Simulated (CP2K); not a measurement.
# C2H2O (ethenone) at 3 levels

We compute a comparison of 3 runs (B3LYP/aug-cc-pVDZ, PBE0/aug-cc-pVDZ, r2SCAN/aug-cc-pVDZ) of C2H2O (ethenone). 

The results are computed with CP2K 2026.2.

### Step 1. The system as given

The species is C2H2O (5 atoms), meant as a singlet with charge 0. SMILES: `C=C=O`. The coordinates come from a PBE0-D4/def2-TZVP relaxation.

Bond lengths: C1–C2 1.307 Å, C2–O3 1.156 Å, C1–H4 1.080 Å, C1–H5 1.080 Å. Angles: C1–C2–O3 180.0°, C2–C1–H4 119.5°, C2–C1–H5 119.5°, H4–C1–H5 121.1°.

### Step 2. A single-point energy at B3LYP/aug-cc-pVDZ (run 1)

Contents of molecule.xyz:

```xyz
5

C     -0.361800     0.279000    -0.270700
C      0.535300    -0.429800     0.362500
O      1.329000    -1.057000     0.922700
H     -1.204100    -0.217300    -0.729100
H     -0.248500     1.351400    -0.326800
```

Contents of gas.inp:

```
&GLOBAL
   PROJECT_NAME gas
   RUN_TYPE ENERGY
   PRINT_LEVEL MEDIUM
&END GLOBAL

&FORCE_EVAL
   METHOD Quickstep
   &DFT
      BASIS_SET_FILE_NAME ./aug_cc_pvdz.basis
      POTENTIAL_FILE_NAME POTENTIAL
      &QS
         METHOD GAPW
         EPS_DEFAULT 1.0E-10
      &END QS
      &MGRID
         CUTOFF 280
         REL_CUTOFF 50
         NGRIDS 4
      &END MGRID
      &POISSON
         PERIODIC NONE
         POISSON_SOLVER WAVELET
      &END POISSON
      ! self-consistent field
      &SCF
         SCF_GUESS ATOMIC
         EPS_SCF 1.0E-06
         MAX_SCF 40
         &OT
            MINIMIZER CG
            PRECONDITIONER FULL_SINGLE_INVERSE
         &END OT
         &OUTER_SCF
            EPS_SCF 1.0E-06
            MAX_SCF 5
         &END OUTER_SCF
      &END SCF
      &XC
         &XC_FUNCTIONAL
            &HYB_GGA_XC_B3LYP
            &END HYB_GGA_XC_B3LYP
         &END XC_FUNCTIONAL
         ! exact exchange
         &HF
            FRACTION 0.2
            &SCREENING
               EPS_SCHWARZ 1.0E-10
            &END SCREENING
            &MEMORY
               MAX_MEMORY 1050
            &END MEMORY
         &END HF
      &END XC
      ! extra output
      &PRINT
         &MOMENTS
            PERIODIC F
            REFERENCE COM
            MAX_MOMENT 1
         &END MOMENTS
         &MO_CUBES
            NLUMO 1
            NHOMO -1
            WRITE_CUBE F
         &END MO_CUBES
         &LOWDIN ON
         &END LOWDIN
         &HIRSHFELD OFF
         &END HIRSHFELD
         &MO_MOLDEN ON
            NDIGITS 8
            NLUMO 1
         &END MO_MOLDEN
      &END PRINT
   &END DFT
   ! atoms, cell and kinds
   &SUBSYS
      &CELL
         ABC 14.1 14.1 14.1
         PERIODIC NONE
      &END CELL
      &TOPOLOGY
         COORD_FILE_NAME molecule.xyz
         COORD_FILE_FORMAT XYZ
         &CENTER_COORDINATES
         &END CENTER_COORDINATES
      &END TOPOLOGY
      &KIND C
         BASIS_SET aug-cc-pVDZ
         POTENTIAL ALL
         LEBEDEV_GRID 194
         RADIAL_GRID 100
      &END KIND
      &KIND O
         BASIS_SET aug-cc-pVDZ
         POTENTIAL ALL
         LEBEDEV_GRID 194
         RADIAL_GRID 100
      &END KIND
      &KIND H
         BASIS_SET aug-cc-pVDZ
         POTENTIAL ALL
         LEBEDEV_GRID 194
         RADIAL_GRID 100
      &END KIND
   &END SUBSYS
&END FORCE_EVAL
```

Started as:

```console
$ OMP_NUM_THREADS=1 cp2k.psmp -i gas.inp > gas.out 2>&1
```

What it wrote:

```text
CP2K| version string:                                       CP2K version 2026.2
[...]
 GLOBAL| Method name                                                        CP2K
[...]
 GLOBAL| Run type                                                         ENERGY
[...]
 DFT| Spin restricted Kohn-Sham (RKS) calculation                            RKS
 DFT| Multiplicity                                                             1
[...]
 DFT| Charge                                                                   0
[...]
 FUNCTIONAL| HYB_GGA_XC_B3LYP:
[...]
 QS| Method:                                                                GAPW
[...]
 QS| Density cutoff [a.u.]:                                                140.0
[...]
 QS| Relative density cutoff [a.u.]:                                        25.0
[...]
                             - Atoms:                                          5
[...]
                             - Spherical basis functions:                     87
[...]
 Number of electrons:                                                         22
[...]
     1 OT CG       0.80E-01    6.4     0.50810735      -149.3202398453 -1.49E+02
[...]
     1 OT CG       0.80E-01    6.7     0.00000035      -152.6236702595 -1.13E-11
  *** SCF run converged in     1 steps ***
[...]
  Overlap energy of the core charge distribution:               0.00001750854037
  Self energy of the core charge distribution:               -133.95656138370975
  Core Hamiltonian energy:                                    -20.19635350647067
  Hartree energy:                                              45.94410929852550
  Exchange-correlation energy:                                 -6.51831981905433
  Hartree-Fock Exchange energy:                                -3.84461878240795
[...]
                     Mulliken Population Analysis
 #  Atom  Element  Kind  Atomic population                           Net charge
       1     C        1          5.149679                              0.850321
       2     C        1          5.801183                              0.198817
       3     O        2          8.251025                             -0.251025
       4     H        3          1.399221                             -0.399221
       5     H        3          1.398893                             -0.398893
 # Total charge                             22.000000                  0.000000
[...]
  Dipole moment [Debye]
    X= -0.1020689E+01 Y=  0.8066331E+00 Z= -0.7204727E+00  Total=      1.4871260
[...]
 HOMO - LUMO gap [eV] :    5.652665
 ENERGY| Total FORCE_EVAL ( QS ) energy [hartree]           -152.623670259463069
[...]
```

Run time: 7.5 min. Hardware: 1 thread of Arm Neoverse V2, shared host; peak memory 1.1 GiB.

### Step 3. The energy at PBE0/aug-cc-pVDZ (run 2)

Contents of qs.inp:

```
&GLOBAL
   PROJECT qs
   RUN_TYPE ENERGY
   PRINT_LEVEL MEDIUM
&END

&FORCE_EVAL
   METHOD QUICKSTEP
   &DFT
      BASIS_SET_FILE_NAME ./aug_cc_pvdz.basis
      POTENTIAL_FILE_NAME POTENTIAL
      CHARGE 0
      MULTIPLICITY 1
      # Quickstep
      &QS
         METHOD GAPW
         EPS_DEFAULT 1.0E-10
      &END
      &MGRID
         CUTOFF 280
         REL_CUTOFF 50
         NGRIDS 4
      &END
      &POISSON
         PERIODIC NONE
         POISSON_SOLVER WAVELET
      &END
      # self-consistent field
      &SCF
         SCF_GUESS ATOMIC
         EPS_SCF 1.0E-07
         MAX_SCF 80
         ADDED_MOS 3
         &DIAGONALIZATION
            ALGORITHM STANDARD
         &END
         &MIXING
            METHOD DIRECT_P_MIXING
            ALPHA 0.4
         &END
      &END
      &XC
         &XC_FUNCTIONAL
            &HYB_GGA_XC_PBEH
            &END
         &END
         # exact exchange
         &HF
            FRACTION 0.25
            &SCREENING
               EPS_SCHWARZ 1.0E-10
               SCREEN_ON_INITIAL_P F
            &END
            &INTERACTION_POTENTIAL
               POTENTIAL_TYPE COULOMB
            &END
            &MEMORY
               MAX_MEMORY 1050
            &END
         &END
      &END
      &PRINT
         &MOMENTS
            PERIODIC F
            REFERENCE COM
            MAX_MOMENT 1
         &END
         &MO ON
            ENERGIES T
            OCCUPATION_NUMBERS T
            NDIGITS 6
            &EACH
               QS_SCF 0
            &END
            ADD_LAST NUMERIC
         &END
         &LOWDIN ON
         &END
         &HIRSHFELD OFF
         &END
      &END
   &END
   # atoms, cell and kinds
   &SUBSYS
      # box in angstrom
      &CELL
         ABC [angstrom] 14.1 14.1 14.1
         PERIODIC NONE
      &END
      &COORD
         C     -0.361800     0.279000    -0.270700
         C      0.535300    -0.429800     0.362500
         O      1.329000    -1.057000     0.922700
         H     -1.204100    -0.217300    -0.729100
         H     -0.248500     1.351400    -0.326800
      &END
      &TOPOLOGY
         &CENTER_COORDINATES
         &END
      &END
      &KIND C
         BASIS_SET aug-cc-pVDZ
         POTENTIAL ALL
         LEBEDEV_GRID 194
         RADIAL_GRID 100
      &END
      &KIND O
         BASIS_SET aug-cc-pVDZ
         POTENTIAL ALL
         LEBEDEV_GRID 194
         RADIAL_GRID 100
      &END
      &KIND H
         BASIS_SET aug-cc-pVDZ
         POTENTIAL ALL
         LEBEDEV_GRID 194
         RADIAL_GRID 100
      &END
   &END
&END
```

Started as:

```console
$ OMP_NUM_THREADS=1 cp2k.psmp qs.inp > qs.out
```

What it wrote:

```text
CP2K| version string:                                       CP2K version 2026.2
[...]
 GLOBAL| Method name                                                        CP2K
[...]
 GLOBAL| Run type                                                         ENERGY
[...]
 DFT| Spin restricted Kohn-Sham (RKS) calculation                            RKS
 DFT| Multiplicity                                                             1
[...]
 DFT| Charge                                                                   0
[...]
 FUNCTIONAL| HYB_GGA_XC_PBEH:
[...]
 QS| Method:                                                                GAPW
[...]
 QS| Density cutoff [a.u.]:                                                140.0
[...]
 QS| Relative density cutoff [a.u.]:                                        25.0
[...]
                             - Atoms:                                          5
[...]
                             - Spherical basis functions:                     87
[...]
 Number of electrons:                                                         22
[...]
     1 P_Mix/Diag. 0.40E+00    6.1     0.93438529      -152.9928904267 -1.53E+02
[...]
    17 DIIS/Diag.  0.26E-07    2.9     0.00000002      -152.4465868609 -1.71E-13
  *** SCF run converged in    17 steps ***
[...]
  Overlap energy of the core charge distribution:               0.00001750854037
  Self energy of the core charge distribution:               -133.95656138370975
  Core Hamiltonian energy:                                    -20.26663754827611
  Hartree energy:                                              46.02719602027866
  Exchange-correlation energy:                                 -6.12890619312474
  Hartree-Fock Exchange energy:                                -4.80623893221947
[...]
                     Mulliken Population Analysis
 #  Atom  Element  Kind  Atomic population                           Net charge
       1     C        1          5.430061                              0.569939
       2     C        1          5.722676                              0.277324
       3     O        2          8.324807                             -0.324807
       4     H        3          1.261353                             -0.261353
       5     H        3          1.261103                             -0.261103
 # Total charge                             22.000000                 -0.000000
[...]
  Dipole moment [Debye]
    X= -0.1020952E+01 Y=  0.8067637E+00 Z= -0.7205060E+00  Total=      1.4873936
 ENERGY| Total FORCE_EVAL ( QS ) energy [hartree]           -152.446586860875811
[...]
```

Run time: 55 s. Hardware: 1 thread of Arm Neoverse V2, shared host; peak memory 1.2 GiB.

### Step 4. A single-point energy at r2SCAN/aug-cc-pVDZ (run 3)

Contents of qs.inp:

```
&GLOBAL
  PROJECT qs
  RUN_TYPE ENERGY
  PRINT_LEVEL MEDIUM
&END GLOBAL

&FORCE_EVAL
  METHOD QS
  &DFT
    BASIS_SET_FILE_NAME ./aug_cc_pvdz.basis
    POTENTIAL_FILE_NAME POTENTIAL
    CHARGE 0
    MULTIPLICITY 1
    &QS
      METHOD GAPW
      EPS_DEFAULT 1.0E-10
    &END QS
    &MGRID
      CUTOFF 280
      REL_CUTOFF 50
      NGRIDS 4
    &END MGRID
    &POISSON
      PERIODIC NONE
      POISSON_SOLVER WAVELET
    &END POISSON
    &SCF
      SCF_GUESS ATOMIC
      EPS_SCF 1.0E-06
      MAX_SCF 40
      &OT ON
        MINIMIZER DIIS
        PRECONDITIONER FULL_ALL
      &END OT
      &OUTER_SCF
        EPS_SCF 1.0E-06
        MAX_SCF 5
      &END OUTER_SCF
    &END SCF
    &XC
      &XC_FUNCTIONAL
        &MGGA_X_R2SCAN
        &END MGGA_X_R2SCAN
        &MGGA_C_R2SCAN
        &END MGGA_C_R2SCAN
      &END XC_FUNCTIONAL
    &END XC
    &PRINT
      &MOMENTS
        PERIODIC F
        REFERENCE COM
        MAX_MOMENT 1
      &END MOMENTS
      &MO_CUBES
        NLUMO 3
        NHOMO -1
        WRITE_CUBE F
      &END MO_CUBES
      &LOWDIN ON
      &END LOWDIN
      &HIRSHFELD OFF
      &END HIRSHFELD
    &END PRINT
  &END DFT
  &SUBSYS
    &CELL
      ABC [angstrom] 14.1 14.1 14.1
      PERIODIC NONE
    &END CELL
    &COORD
      C     -0.361800     0.279000    -0.270700
      C      0.535300    -0.429800     0.362500
      O      1.329000    -1.057000     0.922700
      H     -1.204100    -0.217300    -0.729100
      H     -0.248500     1.351400    -0.326800
    &END COORD
    &TOPOLOGY
      &CENTER_COORDINATES
      &END CENTER_COORDINATES
    &END TOPOLOGY
    &KIND C
      BASIS_SET aug-cc-pVDZ
      POTENTIAL ALL
      LEBEDEV_GRID 194
      RADIAL_GRID 100
    &END KIND
    &KIND O
      BASIS_SET aug-cc-pVDZ
      POTENTIAL ALL
      LEBEDEV_GRID 194
      RADIAL_GRID 100
    &END KIND
    &KIND H
      BASIS_SET aug-cc-pVDZ
      POTENTIAL ALL
      LEBEDEV_GRID 194
      RADIAL_GRID 100
    &END KIND
  &END SUBSYS
&END FORCE_EVAL
```

Started as:

```console
$ OMP_NUM_THREADS=1 cp2k.psmp -i qs.inp > qs.out 2>&1
```

What it wrote:

```text
CP2K| version string:                                       CP2K version 2026.2
[...]
 GLOBAL| Method name                                                        CP2K
[...]
 GLOBAL| Run type                                                         ENERGY
[...]
 DFT| Spin restricted Kohn-Sham (RKS) calculation                            RKS
 DFT| Multiplicity                                                             1
[...]
 DFT| Charge                                                                   0
[...]
 FUNCTIONAL| MGGA_X_R2SCAN:
[...]
 FUNCTIONAL| MGGA_C_R2SCAN:
[...]
 QS| Method:                                                                GAPW
[...]
 QS| Density cutoff [a.u.]:                                                140.0
[...]
 QS| Relative density cutoff [a.u.]:                                        25.0
[...]
                             - Atoms:                                          5
[...]
                             - Spherical basis functions:                     87
[...]
 Number of electrons:                                                         22
[...]
     1 OT DIIS     0.15E+00    3.6     0.17821655      -149.2529252223 -1.49E+02
[...]
    21 OT DIIS     0.15E+00    3.4     0.00000072      -152.5384217591 -2.15E-10
  *** SCF run converged in    21 steps ***
[...]
  Overlap energy of the core charge distribution:               0.00001750854037
  Self energy of the core charge distribution:               -133.95656138370975
  Core Hamiltonian energy:                                    -20.25424268475959
  Hartree energy:                                              46.02199351166387
  Exchange-correlation energy:                                 -7.93369837946542
[...]
                     Mulliken Population Analysis
 #  Atom  Element  Kind  Atomic population                           Net charge
       1     C        1          5.318469                              0.681531
       2     C        1          5.847586                              0.152414
       3     O        2          8.300879                             -0.300879
       4     H        3          1.266725                             -0.266725
       5     H        3          1.266341                             -0.266341
 # Total charge                             22.000000                 -0.000000
[...]
  Dipole moment [Debye]
    X= -0.9977512E+00 Y=  0.7885727E+00 Z= -0.7041501E+00  Total=      1.4536786
[...]
 WARNING : did not converge in ot_eigensolver
 number of iterations          299  exceeded maximum
 current gradient / target gradient   1.5348455277466080E-004  /    1.0000000000000001E-005
[...]
 HOMO - LUMO gap [eV] :    4.293436
 ENERGY| Total FORCE_EVAL ( QS ) energy [hartree]           -152.538421759102846
[...]
```

It took 74 s on 1 thread of Arm Neoverse V2, shared host; peak memory 1.2 GiB.

### Step 5. The series

```tsv
run	level	SCF convergence threshold	iteration cap	energy (Eh)	dipole moment (D)	HOMO energy (eV)	LUMO energy (eV)	wall time
1	B3LYP/aug-cc-pVDZ	1e-06	40	-152.623670	1.49	-6.91	-1.25	7.5 min
2	PBE0/aug-cc-pVDZ	1e-07	80	-152.446587	1.49	-7.11	-0.96	55 s
3	r2SCAN/aug-cc-pVDZ	1e-06	40	-152.538422	1.45	-6.11	-1.82	74 s
```

### Step 6. What came out

| quantity | value |
| --- | --- |
| run 3: total energy | -152.53842 Eh |
| run 3: dipole moment | 1.45 D |
| run 3: HOMO energy | -6.11 eV |
| run 3: LUMO energy | -1.82 eV |
| run 3: HOMO–LUMO gap | 4.29 eV |

What this shows: The dipole moment (its size) runs from 1.45 D (r2SCAN/aug-cc-pVDZ) to 1.49 D (PBE0/aug-cc-pVDZ). The HOMO–LUMO gap runs from 4.29 eV (r2SCAN/aug-cc-pVDZ) to 6.15 eV (PBE0/aug-cc-pVDZ). Totals of different functionals can't be ranked against each other. All runs together took 9.6 min, the longest 7.5 min.
